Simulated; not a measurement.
Reactions of `CC(Cl)=CCO`.

Isolated molecules relaxed with PBE0-D4/def2-TZVP; ΔE leaves out vibrations. CBS: MP2 limit from def2 TZ/QZ plus the TZ coupled-cluster correction, frozen cores. This one scheme is used for every species, atoms too. Double bonds are as drawn, so ΔE can hold a change between cis and trans. No spin–orbit coupling; open shells (•) take unrestricted orbitals. Spin–orbit coupling would lower the free atoms: a little for C, Cl, O. Each species was taken in one conformer, which may not be the lowest.

(1) Order these by ΔE at CCSD(T)/CBS, lowest first. (Estimate.)
A. `C/C(Cl)=C/CO` + `N=C=O` → `O=C=NCO` + `C=C(C)Cl`
B. `C/C(Cl)=C/CO` + `C#CS` → `C#CSCO` + `C=C(C)Cl`
C. `C/C(Cl)=C/CO` → `CC(Cl)/C=C/O`
D. `C/C(Cl)=C/CO` + H₂O → `C/C(Cl)=C\O` + CH₃OH
E. `C/C(Cl)=C/CO` + HCl → `C/C(Cl)=C\Cl` + CH₃OH
F. `C/C(Cl)=C/CO` → 4 C• + Cl• + 7 H• + O•

Largest T1 diagnostic: 0.018, for `N=C=O`.

Results:

(1) C (-9.0 kJ/mol), B (+2.1 kJ/mol), A (+21.9 kJ/mol), E (+42.4 kJ/mol), D (+59.5 kJ/mol), F (+5169.5 kJ/mol).

Wall times of runs on species here: PBE0-D4/def2-TZVP vibrational analysis (9 runs), 0.8 s to 2.8 min each. They ran on 2 to 4 threads of various Arm Neoverse and Intel Xeon processors (where recorded). Some shared hosts; development build.
